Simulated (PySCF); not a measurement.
Trends in electronic spectra. Method: TDDFT B3LYP/def2-SVPD, vertical, gas phase, core orbitals frozen in the response in PySCF. Geometries: GFN2-xTB; one conformer of each isolated species. Triplets are in the Tamm–Dancoff approximation. 'Strongest' means the level of largest summed f among the lowest 8 singlets; it needn't be the same kind of state in each. Ions are computed without counter-ions or solvent.

Question: Rank by computed lowest singlet excitation energy, lowest first.
A. `NC(=S)C1=CC=CN=C1`
B. `C/C(C#N)=N/[SiH2]C=O`
C. `CC(C)C[SiH2][PH3+]`
D. `C[C@@H](C#N)c1nccs1`
E. `C=CC(=C)c1co[cH+]s1`
F. `C#CC1=NC(C#N)=CN=C1`
G. `C1=C(c2co[cH+]s2)CC1`
H. `c1c(=O)c1`

Answer: E (2.47 eV), A (2.73 eV), G (2.94 eV), B (3.13 eV), F (3.82 eV), H (4.00 eV), D (5.28 eV), C (6.24 eV).

```json
{"SMILES": "C=CC(=C)c1co[cH+]s1", "S1 (eV)": "2.47", "HOMO (eV)": "-10.82", "f (strongest)": "0.14", "α (au)": "99.3", "first f ≥ 0.01 (nm)": "502", "S1 mainly": "H→L (100%)"}
{"SMILES": "NC(=S)c1cccnc1", "S1 (eV)": "2.73", "HOMO (eV)": "-6.11", "f (strongest)": "0.16", "α (au)": "110.2", "first f ≥ 0.01 (nm)": "311", "S1 mainly": "H→L (97%)"}
{"SMILES": "C1=C(c2co[cH+]s2)CC1", "S1 (eV)": "2.94", "HOMO (eV)": "-11.04", "f (strongest)": "0.35", "α (au)": "101.3", "first f ≥ 0.01 (nm)": "422", "S1 mainly": "H→L (98%)"}
{"SMILES": "C/C(C#N)=N/[SiH2]C=O", "S1 (eV)": "3.13", "HOMO (eV)": "-6.99", "f (strongest)": "0.18", "α (au)": "93.3", "first f ≥ 0.01 (nm)": "396", "S1 mainly": "H→L+1 (62%)"}
{"SMILES": "C#Cc1cncc(C#N)n1", "S1 (eV)": "3.82", "HOMO (eV)": "-7.89", "f (strongest)": "0.25", "α (au)": "102.3", "first f ≥ 0.01 (nm)": "277", "S1 mainly": "H-1→L (99%)"}
{"SMILES": "O=c1cc1", "S1 (eV)": "4.00", "HOMO (eV)": "-6.86", "f (strongest)": "0.05", "α (au)": "34.6", "first f ≥ 0.01 (nm)": "190", "S1 mainly": "H→L (100%)"}
{"SMILES": "C[C@@H](C#N)c1nccs1", "S1 (eV)": "5.28", "HOMO (eV)": "-7.31", "f (strongest)": "0.10", "α (au)": "94.8", "first f ≥ 0.01 (nm)": "231", "S1 mainly": "H-1→L (99%)"}
{"SMILES": "CC(C)C[SiH2][PH3+]", "S1 (eV)": "6.24", "HOMO (eV)": "-12.74", "f (strongest)": "0.03", "α (au)": "95.7", "first f ≥ 0.01 (nm)": "185", "S1 mainly": "H→L (98%)"}
```

H and L stand for HOMO and LUMO.

- `C=CC(=C)c1co[cH+]s1`: Löwdin shares by element: HOMO carbon 81% or more (atoms not listed hold the other 19%); LUMO carbon 44% or more, sulfur 28%, oxygen 17%.
- `NC(=S)c1cccnc1`: Löwdin shares by element: HOMO sulfur 75%, carbon 11% or more; LUMO carbon 42% or more, sulfur 20% (atoms not listed hold the other 39%).
- `C1=C(c2co[cH+]s2)CC1`: Löwdin shares by element: HOMO carbon 69% or more (atoms not listed hold the other 31%); LUMO carbon 43% or more, sulfur 28%, oxygen 17%.
- `C/C(C#N)=N/[SiH2]C=O`: Löwdin shares by element: HOMO oxygen 51%, carbon 20% or more, silicon 11%, hydrogen 10% or more; LUMO nitrogen 40%, carbon 36% or more (atoms not listed hold the other 23%).
- `C#Cc1cncc(C#N)n1`: Löwdin shares by element: HOMO carbon 64% or more (atoms not listed hold the other 36%); LUMO nitrogen 44% or more, carbon 25% or more (atoms not listed hold the other 32%).
- `O=c1cc1`: Löwdin shares by element: HOMO oxygen 54%, carbon 41%; LUMO carbon 87%, hydrogen 6% or more.
- `C[C@@H](C#N)c1nccs1`: Löwdin shares by element: HOMO carbon 68% or more, sulfur 14% (atoms not listed hold the other 19%); LUMO carbon 40% or more, sulfur 22%, nitrogen 15% or more (atoms not listed hold the other 23%).
- `CC(C)C[SiH2][PH3+]`: Löwdin shares by element: HOMO carbon 59% or more, silicon 13% (atoms not listed hold the other 29%); LUMO silicon 35%, phosphorus 25%, hydrogen 18% or more (atoms not listed hold the other 22%).

Run times: 8 timed runs behind this (TDDFT B3LYP/def2-SVPD; inputs of 6 to 20 atoms) took 2.8 to 78 s of wall time each (median 54 s), on one thread of various Arm Neoverse and Intel Xeon processors (where recorded). Some hosts were shared with other jobs.
